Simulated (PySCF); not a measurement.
Gas-phase reaction: CH3COOH + C2H6 = CH3OCH3 + CH3CHO (ethanal)

Energies from PySCF, thermal terms from the rigid-rotor harmonic-oscillator model, ideal gas at 1 bar. The comparison is the NASA 1993 polynomial table, which mixes measured and estimated data. † marks an energy on the PBE0/def2-TZVP geometry and frequencies; other levels use their own. 6-31G* has spherical d functions here. All species are closed-shell singlets. B3LYP is the form with VWN-RPA correlation. The harmonic model lacks anharmonicity and excited electronic states, which grow with temperature; levels with a mode under 35 cm⁻¹ are left out. Internal rotation in CH3COOH, C2H6, CH3OCH3, CH3CHO (ethanal) is treated as a harmonic vibration of one conformer, which makes the entropy rough.

ΔH° and ΔS° at 298 K: table 166 kJ, 19 J/K; B3LYP/6-31G* 147 kJ, 10 J/K; HF/6-31G* 153 kJ, 14 J/K; HF/def2-TZVP† 155 kJ, 11 J/K.

Problem. With the heat capacities included, give log10 K at 1000, 1200, 1600, 1800, 2500 K for each.

Solution. 
```csv
T (K),table,B3LYP/6-31G*,HF/6-31G*,HF/def2-TZVP†
1000,-7.7,-7.2,-7.3,-7.6
1200,-6.3,-5.9,-6.0,-6.3
1600,-4.6,-4.3,-4.4,-4.6
1800,-4.0,-3.8,-3.8,-4.0
2500,-2.7,-2.6,-2.6,-2.8
```
Ten kJ in ΔG° is worth 0.52 decades in K at 1000 K and 0.21 at 2500 K. Holding ΔH° and ΔS° at their 298 K values would give -2.5 (table), -2.5 (B3LYP/6-31G*), -2.5 (HF/6-31G*) at 2500 K.
